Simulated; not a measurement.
Input (revPBE/def2-TZVPD):

Input:
```yaml
crystal:
  periodic: [false, false, false]
  atoms:
    - {symbol: C, position_ang: [-0.11732593, -0.15223322, 1.26606261]}
    - {symbol: N, position_ang: [0.09657573, 0.48373527, 0.05773286]}
    - {symbol: C, position_ang: [0.01340334, -0.28201973, -1.16935247]}
    - {symbol: H, position_ang: [0.04882662, 0.42807190, 2.16176395]}
    - {symbol: H, position_ang: [-0.86487752, -0.93328472, 1.27785534]}
    - {symbol: H, position_ang: [0.83640544, 1.16927281, 0.06627815]}
    - {symbol: H, position_ang: [0.78928037, -1.05561135, -1.24473288]}
    - {symbol: H, position_ang: [0.09720524, 0.38619936, -2.02630962]}
    - {symbol: H, position_ang: [-0.95933461, -0.77527729, -1.21924583]}
basis:
  gaussian:
    orbitals: def2-TZVPD
hamiltonian:
  xc: {name: revPBE}
magnetization: {spin_polarized: true, initial_magnetization: 1}
output: {forces: true}
```

Output:

```
Functional definition: revPBE
integrals: 0.05 GiB planned
833 factors; their error is unknown
mean field: 0.70 GiB planned
mean field evaluation 1: about -3650.5498 eV, gradient 4.6e1 eV
mean field evaluation 2: about -3622.4456 eV, gradient 8.2e1 eV
mean field evaluation 4: about -3660.2677 eV, gradient 7.7e0 eV
mean field evaluation 8: about -3660.5211 eV, gradient 1.9e-1 eV
mean field evaluation 16: about -3660.4869 eV, gradient 3.2e-4 eV
mean field -3660.48692017 eV, -134.5204131492 hartree, gradient 9.0e-6 eV, S^2 0.753080; 0 other end points of the search recorded, 0 dependent functions left out
the calculation of the forces begins
reference -3660.48697751 eV, -134.5204152563 hartree; 13, 12 occupied and 152, 153 virtual orbitals, 833 factors
Total energy: -3660.48697751 eV, -134.5204152563 hartree
Atom 0 at    -0.117326    -0.152233     1.266063 Å, force     0.097282    -0.098982     0.093282 eV/Å
Atom 1 at     0.096576     0.483735     0.057733 Å, force    -0.194774     0.054874    -0.061827 eV/Å
Atom 2 at     0.013403    -0.282020    -1.169352 Å, force     0.013040     0.042505    -0.013052 eV/Å
Atom 3 at     0.048827     0.428072     2.161764 Å, force     0.051865     0.168072     0.278515 eV/Å
Atom 4 at    -0.864878    -0.933285     1.277855 Å, force    -0.220569    -0.231602     0.024138 eV/Å
Atom 5 at     0.836405     1.169273     0.066278 Å, force     0.273368     0.266669    -0.002184 eV/Å
Atom 6 at     0.789280    -1.055611    -1.244733 Å, force     0.226879    -0.240441    -0.038661 eV/Å
Atom 7 at     0.097205     0.386199    -2.026310 Å, force     0.021807     0.180252    -0.251569 eV/Å
Atom 8 at    -0.959335    -0.775277    -1.219246 Å, force    -0.268897    -0.141348    -0.028642 eV/Å
Dipole moment:     0.093139     0.120601    -0.229777 e Å
```

It need not be the lowest isomer of its formula.
